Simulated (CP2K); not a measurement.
# BH3O2 (SMILES OBO) at PBE/TZV2P-MOLOPT-PBE-GTH (core potential)

Aim: the vertical ionisation energy of BH3O2 at PBE/TZV2P-MOLOPT-PBE-GTH (core potential), from 2 runs. 

The results are computed with CP2K 2026.2.

1 further run of the same task is left out (set aside as unsound or not needed).

### Step 1. The molecule

The species is BH3O2 (6 atoms), meant as a singlet with charge 0. SMILES: `OBO`. Geometry: relaxed at PBE0-D4/def2-TZVP. This is one conformer, not always the lowest.

Bond lengths: O1–B2 1.356 Å, B2–O3 1.356 Å, O1–H4 0.958 Å, B2–H5 1.204 Å, O3–H6 0.958 Å. Angles: O1–B2–O3 116.8°, O1–B2–H5 121.6°, O3–B2–H5 121.6°, B2–O1–H4 112.7°, B2–O3–H6 112.7°.

### Step 2. The energy at PBE/TZV2P-MOLOPT-PBE-GTH (core potential)

molecule.xyz reads:

```xyz
6

O     -1.176200    -0.524500    -0.251800
B      0.049500     0.028100    -0.072900
O      0.580600    -0.053800     1.172500
H     -1.494700    -0.433500    -1.150600
H      0.637800     0.565600    -0.976100
H      1.445200     0.354100     1.232800
```

molecule.inp reads:

```
&GLOBAL
 PROJECT molecule
 RUN_TYPE ENERGY
 PRINT_LEVEL MEDIUM
&END GLOBAL

&FORCE_EVAL
 METHOD Quickstep
 &DFT
  BASIS_SET_FILE_NAME BASIS_MOLOPT_UZH
  POTENTIAL_FILE_NAME POTENTIAL_UZH
  CHARGE 0
  MULTIPLICITY 1
  &QS
   METHOD GPW
   EPS_DEFAULT 1.0E-10
  &END QS
  &MGRID
   CUTOFF 400
   REL_CUTOFF 50
   NGRIDS 4
  &END MGRID
  &POISSON
   PERIODIC NONE
   POISSON_SOLVER MULTIPOLE
  &END POISSON
  &SCF
   SCF_GUESS ATOMIC
   EPS_SCF 1.0E-06
   MAX_SCF 150
   ADDED_MOS 5
   &DIAGONALIZATION
    ALGORITHM STANDARD
   &END DIAGONALIZATION
   &MIXING
    METHOD BROYDEN_MIXING
    ALPHA 0.3
    NBUFFER 8
   &END MIXING
  &END SCF
  &XC
   &XC_FUNCTIONAL PBE
   &END XC_FUNCTIONAL
  &END XC
  &PRINT
   &MOMENTS
    PERIODIC F
    REFERENCE COM
    MAX_MOMENT 1
   &END MOMENTS
   &MO ON
    ENERGIES T
    OCCUPATION_NUMBERS T
    NDIGITS 6
    &EACH
     QS_SCF 0
    &END EACH
    ADD_LAST NUMERIC
   &END MO
   &HIRSHFELD OFF
   &END HIRSHFELD
  &END PRINT
 &END DFT
 &SUBSYS
  &CELL
   ABC [angstrom] 9.9 8.1 9.4
   PERIODIC NONE
  &END CELL
  &TOPOLOGY
   COORD_FILE_NAME molecule.xyz
   COORD_FILE_FORMAT XYZ
   &CENTER_COORDINATES
   &END CENTER_COORDINATES
  &END TOPOLOGY
  &KIND O
   BASIS_SET TZV2P-MOLOPT-PBE-GTH-q6
   POTENTIAL GTH-PBE-q6
  &END KIND
  &KIND B
   BASIS_SET TZV2P-MOLOPT-PBE-GTH-q3
   POTENTIAL GTH-PBE-q3
  &END KIND
  &KIND H
   BASIS_SET TZV2P-MOLOPT-PBE-GTH-q1
   POTENTIAL GTH-PBE-q1
  &END KIND
 &END SUBSYS
&END FORCE_EVAL
```

On the command line:

```console
OMP_NUM_THREADS=1 cp2k.psmp -i molecule.inp > molecule.out 2>&1
```

Log:

```text
CP2K| version string:                                       CP2K version 2026.2
[...]
 GLOBAL| Method name                                                        CP2K
[...]
 GLOBAL| Run type                                                         ENERGY
[...]
 DFT| Spin restricted Kohn-Sham (RKS) calculation                            RKS
 DFT| Multiplicity                                                             1
[...]
 DFT| Charge                                                                   0
[...]
 FUNCTIONAL| PBE:
 QS| Method:                                                                 GPW
[...]
 QS| Density cutoff [a.u.]:                                                200.0
[...]
 QS| Relative density cutoff [a.u.]:                                        25.0
[...]
                             - Atoms:                                          6
[...]
                             - Spherical basis functions:                    129
[...]
 Number of electrons:                                                         18
[...]
     1 NoMix/Diag. 0.30E+00    2.6     1.27851495       -36.4327519096 -3.64E+01
[...]
    23 Broy./Diag. 0.30E+00    5.9     0.00000031       -36.7478639121  3.25E-07
  *** SCF run converged in    23 steps ***
[...]
  Overlap energy of the core charge distribution:               0.00000316302740
  Self energy of the core charge distribution:                -93.35664705295390
  Core Hamiltonian energy:                                     27.45563989784743
  Hartree energy:                                              38.35808825366105
  Exchange-correlation energy:                                 -9.20494817365213
  Total energy:                                               -36.74786391207014
[...]
                     Mulliken Population Analysis
 #  Atom  Element  Kind  Atomic population                           Net charge
       1     O        1          6.347733                             -0.347733
       2     B        2          2.327716                              0.672284
       3     O        1          6.348430                             -0.348430
       4     H        3          0.949920                              0.050080
       5     H        3          1.076397                             -0.076397
       6     H        3          0.949804                              0.050196
 # Total charge                             18.000000                  0.000000
[...]
  Dipole moment [Debye]
    X=  0.1019047E+01 Y=  0.9402812E+00 Z= -0.1570405E+01  Total=      2.0949361
 ENERGY| Total FORCE_EVAL ( QS ) energy [hartree]            -36.747863912070144
[...]
```

Run time: 1.7 min. Hardware: 1 thread of Intel Xeon at 2.70GHz, shared host; peak memory 1.1 GiB.

### Step 3. The doublet cation

molecule.inp reads:

```
&GLOBAL
  PROJECT_NAME molecule
  RUN_TYPE ENERGY
  PRINT_LEVEL MEDIUM
&END GLOBAL

&FORCE_EVAL
  METHOD QUICKSTEP
  &DFT
    BASIS_SET_FILE_NAME BASIS_MOLOPT_UZH
    POTENTIAL_FILE_NAME POTENTIAL_UZH
    CHARGE 1
    MULTIPLICITY 2
    UKS T
    ! Quickstep
    &QS
      METHOD GPW
      EPS_DEFAULT 1.0E-10
    &END QS
    ! plane-wave cutoff in Ry
    &MGRID
      CUTOFF 400
      REL_CUTOFF 50
      NGRIDS 4
    &END MGRID
    ! no periodic images
    &POISSON
      PERIODIC NONE
      POISSON_SOLVER MULTIPOLE
    &END POISSON
    &SCF
      SCF_GUESS ATOMIC
      EPS_SCF 1.0E-05
      MAX_SCF 40
      &OT
        MINIMIZER DIIS
        PRECONDITIONER FULL_ALL
      &END OT
      &OUTER_SCF
        EPS_SCF 1.0E-05
        MAX_SCF 2
      &END OUTER_SCF
    &END SCF
    &XC
      &XC_FUNCTIONAL PBE
      &END XC_FUNCTIONAL
    &END XC
    &PRINT
      &MOMENTS
        PERIODIC F
        REFERENCE COM
        MAX_MOMENT 1
      &END MOMENTS
      &MO_CUBES
        NLUMO 2
        NHOMO -1
        WRITE_CUBE F
      &END MO_CUBES
      &HIRSHFELD OFF
      &END HIRSHFELD
    &END PRINT
  &END DFT
  ! atoms, cell and kinds
  &SUBSYS
    &CELL
      ABC 9.9 8.1 9.4
      PERIODIC NONE
    &END CELL
    &COORD
      O     -1.176200    -0.524500    -0.251800
      B      0.049500     0.028100    -0.072900
      O      0.580600    -0.053800     1.172500
      H     -1.494700    -0.433500    -1.150600
      H      0.637800     0.565600    -0.976100
      H      1.445200     0.354100     1.232800
    &END COORD
    &TOPOLOGY
      &CENTER_COORDINATES
      &END CENTER_COORDINATES
    &END TOPOLOGY
    &KIND O
      BASIS_SET TZV2P-MOLOPT-PBE-GTH-q6
      POTENTIAL GTH-PBE-q6
    &END KIND
    &KIND B
      BASIS_SET TZV2P-MOLOPT-PBE-GTH-q3
      POTENTIAL GTH-PBE-q3
    &END KIND
    &KIND H
      BASIS_SET TZV2P-MOLOPT-PBE-GTH-q1
      POTENTIAL GTH-PBE-q1
    &END KIND
  &END SUBSYS
&END FORCE_EVAL
```

On the command line:

```console
OMP_NUM_THREADS=1 cp2k.psmp molecule.inp > molecule.out
```

Log, cut to the lines that bear on the results:

```text
CP2K| version string:                                       CP2K version 2026.2
[...]
 GLOBAL| Method name                                                        CP2K
[...]
 GLOBAL| Run type                                                         ENERGY
[...]
 DFT| Spin unrestricted (spin-polarized) Kohn-Sham calculation               UKS
 DFT| Multiplicity                                                             2
[...]
 DFT| Charge                                                                   1
[...]
 FUNCTIONAL| PBE:
 QS| Method:                                                                 GPW
[...]
 QS| Density cutoff [a.u.]:                                                200.0
[...]
 QS| Relative density cutoff [a.u.]:                                        25.0
[...]
                             - Atoms:                                          6
[...]
                             - Spherical basis functions:                    129
[...]
 Number of electrons:                                                          9
[...]
     1 OT DIIS     0.15E+00    6.2     0.07549829       -34.3023262323 -3.43E+01
[...]
    15 OT DIIS     0.15E+00    3.0     0.00000721       -36.3290451306 -4.29E-07
  *** SCF run converged in    15 steps ***
[...]
  Overlap energy of the core charge distribution:               0.00000316302740
  Self energy of the core charge distribution:                -93.35664705295390
  Core Hamiltonian energy:                                     27.03919125921581
  Hartree energy:                                              38.82920362480728
  Exchange-correlation energy:                                 -8.84079612471921
  Total energy:                                               -36.32904513062263
[...]
                     Mulliken Population Analysis
 #  Atom  Element  Kind  Atomic population (alpha,beta) Net charge  Spin moment
       1     O        1         3.223672     2.884056    -0.107728     0.339616
       2     B        2         1.097084     1.041835     0.861081     0.055250
       3     O        1         3.223680     2.884545    -0.108225     0.339135
       4     H        3         0.441454     0.442961     0.115585    -0.001507
[...]
  Dipole moment [Debye]
    X=  0.1828672E+01 Y=  0.1681576E+01 Z= -0.2815679E+01  Total=      3.7549685
[...]
 HOMO - LUMO gap [eV] :    0.269867
 ENERGY| Total FORCE_EVAL ( QS ) energy [hartree]            -36.329045130622632
[...]
```

Run time: 4.9 min. Hardware: 1 thread of Intel Xeon at 2.70GHz, shared host; peak memory 0.84 GiB.

### Step 4. Results

At PBE/TZV2P-MOLOPT-PBE-GTH (core potential):

```
                                          quantity         value
                       singlet BH3O2: total energy  -36.74786 Eh
                      singlet BH3O2: dipole moment        2.09 D
                        singlet BH3O2: HOMO energy      -7.55 eV
                        singlet BH3O2: LUMO energy      -0.13 eV
                      singlet BH3O2: HOMO–LUMO gap       7.42 eV
                      doublet cation: total energy  -36.32905 Eh
doublet cation: HOMO energy (highest over α and β)     -15.53 eV
 doublet cation: LUMO energy (lowest over α and β)     -15.26 eV
                              doublet cation: ⟨S²⟩         0.754
vertical ionisation energy (to the doublet cation)     11.397 eV
```

**Reading.** The vertical ionisation energy comes to 11.40 eV (1100 kJ/mol). −ε(HOMO) before ionisation, 7.55 eV, is 3.84 eV below this ionisation energy.
